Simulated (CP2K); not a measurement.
# PM6 run of BNH6 (B(NH3)H3)

What is the energy change on altering one bond length of BNH6 (B(NH3)H3) at PM6? 

Program for the calculation: CP2K 2026.2.

5 further runs of the same task are left out: 2 that didn't finish, 3 set aside as unsound or not needed.

### Step 1. The structure to begin with

BNH6: 8 atoms, total charge 0, spin state singlet. As SMILES, `[H]B([H])([H])<-N`. The shape is that of a GFN2-xTB optimisation.

Bond lengths: B1–N2 1.659 Å, N2–H3 1.013 Å, N2–H4 1.013 Å, N2–H5 1.013 Å, B1–H6 1.191 Å, B1–H7 1.191 Å, B1–H8 1.190 Å. Some angles: B1–N2–H3 108.6°, B1–N2–H4 108.6°, B1–N2–H5 108.6°, N2–B1–H6 105.5°, N2–B1–H7 105.6°, N2–B1–H8 105.6°, H3–N2–H4 110.3°, H3–N2–H5 110.4°, H4–N2–H5 110.3°, H6–B1–H7 113.1°.

### Step 2. Energy and forces at PM6

Contents of molecule.xyz:

```xyz
8

B     -0.002200     0.002970    -0.830690
N      0.002130    -0.003040     0.827960
H     -0.956060     0.034440     1.153510
H      0.515830     0.807160     1.152720
H      0.449590    -0.854150     1.146140
H      1.143350    -0.032090    -1.152840
H     -0.545010     1.015160    -1.144860
H     -0.607620    -0.970450    -1.151930
```

Contents of calc.py:

```python
import numpy as np
from ase.io import read
from ase.calculators.cp2k import CP2K

atoms = read("molecule.xyz")
atoms.set_cell([18.1, 18.0, 18.3])
atoms.center()
inp = """
&FORCE_EVAL
    METHOD Quickstep
    &DFT
        &QS
            METHOD PM6
            EPS_DEFAULT 1.0E-10
            &SE
                &COULOMB
                    CUTOFF [angstrom] 50
                    RC_RANGE [angstrom] 0
                &END COULOMB
                &EXCHANGE
                    CUTOFF [angstrom] 50
                    RC_RANGE [angstrom] 0
                &END EXCHANGE
            &END SE
        &END QS
        # isolated system
        &POISSON
            PERIODIC NONE
            POISSON_SOLVER ANALYTIC
        &END POISSON
        # self-consistent field
        &SCF
            SCF_GUESS ATOMIC
            EPS_SCF 1.0E-06
            MAX_SCF 80
            &DIAGONALIZATION
                ALGORITHM STANDARD
            &END DIAGONALIZATION
            &MIXING
                METHOD DIRECT_P_MIXING
                ALPHA 0.4
            &END MIXING
        &END SCF
        &PRINT
            &MOMENTS
                PERIODIC F
                REFERENCE COM
                MAX_MOMENT 1
            &END MOMENTS
            &MO ON
                ENERGIES T
                OCCUPATION_NUMBERS T
                NDIGITS 6
                &EACH
                    QS_SCF 0
                &END EACH
                ADD_LAST NUMERIC
            &END MO
            &HIRSHFELD OFF
            &END HIRSHFELD
        &END PRINT
    &END DFT
    &SUBSYS
    &END SUBSYS
&END FORCE_EVAL
"""
calc = CP2K(command="cp2k.psmp -s", label="calc", inp=inp, basis_set=None, basis_set_file=None, potential_file=None, pseudo_potential=None, xc=None, cutoff=None, max_scf=None, charge=None, uks=False,
            force_eval_method=None, print_level="LOW", poisson_solver=None, stress_tensor=False)
atoms.calc = calc
print("E / eV:", round(atoms.get_potential_energy(), 6))
forces = atoms.get_forces()
print(np.array2string(forces, precision=5, suppress_small=True))
print("largest force / (eV/A): %.4f" % np.linalg.norm(forces, axis=1).max())
```

Command:

```sh
$ OMP_NUM_THREADS=1 python calc.py
```

What it wrote:

```text
E / eV: -317.040659
[[ 0.00099  0.00138  1.59652]
 [ 0.00061  0.00609 -1.40842]
 [ 0.0176  -0.00448  0.08792]
 [-0.01016 -0.01696  0.08511]
 [-0.01138  0.01818  0.08832]
 [ 0.05977 -0.0016  -0.15109]
 [-0.0249   0.0482  -0.14833]
 [-0.03252 -0.0508  -0.15004]]
largest force / (eV/A): 1.5965
```

calc.out, shortened:

```text
CP2K| version string:                                       CP2K version 2026.2
[...]
 GLOBAL| Method name                                                        CP2K
[...]
 GLOBAL| Run type                                                   ENERGY_FORCE
[...]
 *** WARNING in qs_kind_types.F:2264 :: Information provided in the input ***
 *** file regarding BASIS for KIND <B> will be ignored!                   ***
 *** WARNING in qs_kind_types.F:2264 :: Information provided in the input ***
 *** file regarding BASIS for KIND <N> will be ignored!                   ***
 *** WARNING in qs_kind_types.F:2264 :: Information provided in the input ***
 *** file regarding BASIS for KIND <H> will be ignored!                   ***
[...]
                             - Atoms:                                          8
[...]
                             - Spherical basis functions:                     14
[...]
 Number of electrons:                                                         14
[...]
     1 P_Mix/Diag. 0.40E+00    0.0     0.79665482        -7.5419850934 -7.54E+00
[...]
    16 DIIS/Diag.  0.71E-07    0.0     0.00000010       -11.6510303553 -2.31E-12
  *** SCF run converged in    16 steps ***
  Core-core repulsion energy [eV]:                            568.15180721724369
  Core Hamiltonian energy [eV]:                              -478.40901043834407
  Two-electron integral energy [eV]:                         -813.56691220505468
  Electronic energy [eV]:                                    -885.19246654087135
  Total energy [eV]:                                         -317.04065932362766
  Atomic reference energy [eV]:                               316.31066665030636
  Heat of formation [kcal/mol]:                               -16.83403229381924
[...]
 SE_DIPOLE| Moment [Debye]         -0.01557398       0.02133232      -5.81763879
 SE_DIPOLE| Derivative [a.u.]       0.00000000       0.00000000       0.00000000
 ENERGY| Total FORCE_EVAL ( QS ) energy [hartree]            -11.651030355342993
[...]
```

Run time: 1.6 s. Hardware: 1 thread of AMD EPYC 7R43 (Zen 3), shared host; peak memory 0.18 GiB.

### Step 3. The distorted shape at the same level

Contents of molecule.xyz:

```xyz
8

B     -0.062764    -0.094408    -0.862826
N     -0.058434    -0.100418     0.795824
H     -1.016624    -0.062938     1.121374
H      0.455266     0.709782     1.120584
H      0.389026    -0.951528     1.114004
H      1.082786    -0.129468    -1.184976
H     -0.605574     0.917782    -1.176996
H     -0.607620    -0.970450    -1.151930
```

Contents of job.py:

```python
import numpy as np
from ase.io import read
from ase.calculators.cp2k import CP2K

atoms = read("molecule.xyz")
atoms.set_cell([18.1, 17.9, 18.3])
atoms.center()
cp2k_input = """
&FORCE_EVAL
  METHOD Quickstep
  &DFT
    # Quickstep
    &QS
      METHOD PM6
      EPS_DEFAULT 1.0E-10
      &SE
        &COULOMB
          CUTOFF [angstrom] 50
          RC_RANGE [angstrom] 0
        &END COULOMB
        &EXCHANGE
          CUTOFF [angstrom] 50
          RC_RANGE [angstrom] 0
        &END EXCHANGE
      &END SE
    &END QS
    # cluster boundary conditions
    &POISSON
      PERIODIC NONE
      POISSON_SOLVER ANALYTIC
    &END POISSON
    # SCF settings
    &SCF
      SCF_GUESS ATOMIC
      EPS_SCF 1.0E-06
      MAX_SCF 80
      &DIAGONALIZATION
        ALGORITHM STANDARD
      &END DIAGONALIZATION
      &MIXING
        METHOD DIRECT_P_MIXING
        ALPHA 0.4
      &END MIXING
    &END SCF
    # extra output
    &PRINT
      &MOMENTS
        PERIODIC F
        REFERENCE COM
        MAX_MOMENT 1
      &END MOMENTS
      &MO ON
        ENERGIES T
        OCCUPATION_NUMBERS T
        NDIGITS 6
        &EACH
          QS_SCF 0
        &END EACH
        ADD_LAST NUMERIC
      &END MO
      &HIRSHFELD OFF
      &END HIRSHFELD
    &END PRINT
  &END DFT
  # structure
  &SUBSYS
  &END SUBSYS
&END FORCE_EVAL
"""
calc = CP2K(command="cp2k.psmp -s", label="calc", inp=cp2k_input, basis_set=None, basis_set_file=None, potential_file=None, pseudo_potential=None, xc=None, cutoff=None, max_scf=None, charge=None, uks=False,
            force_eval_method=None, print_level="LOW", poisson_solver=None, stress_tensor=False)
atoms.calc = calc
e = atoms.get_potential_energy()
f = atoms.get_forces()
print(f"energy = {e:.6f} eV")
print("forces (eV/angstrom):")
for s, v in zip(atoms.get_chemical_symbols(), f):
    print(f"{s:2s} {v[0]:10.5f} {v[1]:10.5f} {v[2]:10.5f}")
```

Command:

```sh
$ OMP_NUM_THREADS=1 python job.py
```

What it wrote:

```text
energy = -316.792646 eV
forces (eV/angstrom):
B     2.03962    3.27946    2.64560
N     0.04570    0.07758   -1.26775
H     0.01397   -0.00292    0.09648
H    -0.01017   -0.01702    0.09488
H    -0.00839    0.01545    0.09688
H     0.09746    0.04903   -0.14074
H     0.00376    0.10441   -0.13794
H    -2.18194   -3.50598   -1.38740
```

calc.out, shortened:

```text
CP2K| version string:                                       CP2K version 2026.2
[...]
 GLOBAL| Method name                                                        CP2K
[...]
 GLOBAL| Run type                                                   ENERGY_FORCE
[...]
 *** WARNING in qs_kind_types.F:2264 :: Information provided in the input ***
 *** file regarding BASIS for KIND <B> will be ignored!                   ***
 *** WARNING in qs_kind_types.F:2264 :: Information provided in the input ***
 *** file regarding BASIS for KIND <N> will be ignored!                   ***
 *** WARNING in qs_kind_types.F:2264 :: Information provided in the input ***
 *** file regarding BASIS for KIND <H> will be ignored!                   ***
[...]
                             - Atoms:                                          8
[...]
                             - Spherical basis functions:                     14
[...]
 Number of electrons:                                                         14
[...]
     1 P_Mix/Diag. 0.40E+00    0.0     0.80180534        -7.4960419048 -7.50E+00
[...]
    15 DIIS/Diag.  0.22E-06    0.0     0.00000093       -11.6419160207 -3.52E-12
  *** SCF run converged in    15 steps ***
  Core-core repulsion energy [eV]:                            572.17329961777966
  Core Hamiltonian energy [eV]:                              -479.16036878184963
  Two-electron integral energy [eV]:                         -819.61115300342294
  Electronic energy [eV]:                                    -888.96594528356104
  Total energy [eV]:                                         -316.79264566578149
  Atomic reference energy [eV]:                               316.31066665030636
  Heat of formation [kcal/mol]:                               -11.11470102095115
[...]
 SE_DIPOLE| Moment [Debye]         -0.03539623      -0.01057733      -5.82576592
 SE_DIPOLE| Derivative [a.u.]       0.00000000       0.00000000       0.00000000
 ENERGY| Total FORCE_EVAL ( QS ) energy [hartree]            -11.641916020727040
[...]
```

Run time: 1.6 s. Hardware: 1 thread of AMD EPYC 7R43 (Zen 3), shared host; peak memory 0.18 GiB.

### Step 4. Summary of results

Level: PM6.

| quantity | value |
| --- | --- |
| first shape: total energy | -11.65103 Eh |
| first shape: dipole moment | 5.82 D |
| first shape: HOMO energy | -10.41 eV |
| first shape: heat of formation | -16.8 kcal/mol |
| distorted shape: total energy | -11.64192 Eh |
| distorted shape: dipole moment | 5.83 D |
| distorted shape: HOMO energy | -10.43 eV |
| distorted shape: heat of formation | -11.1 kcal/mol |
| energy change with the B1–H8 bond shortened from 1.190 to 1.071 Å | 0.248 eV |

What this shows: With the B1–H8 bond shortened from 1.190 to 1.071 Å the energy rises by 0.25 eV (5.7 kcal/mol). The first shape isn't relaxed at this level, so the change isn't measured from a minimum.
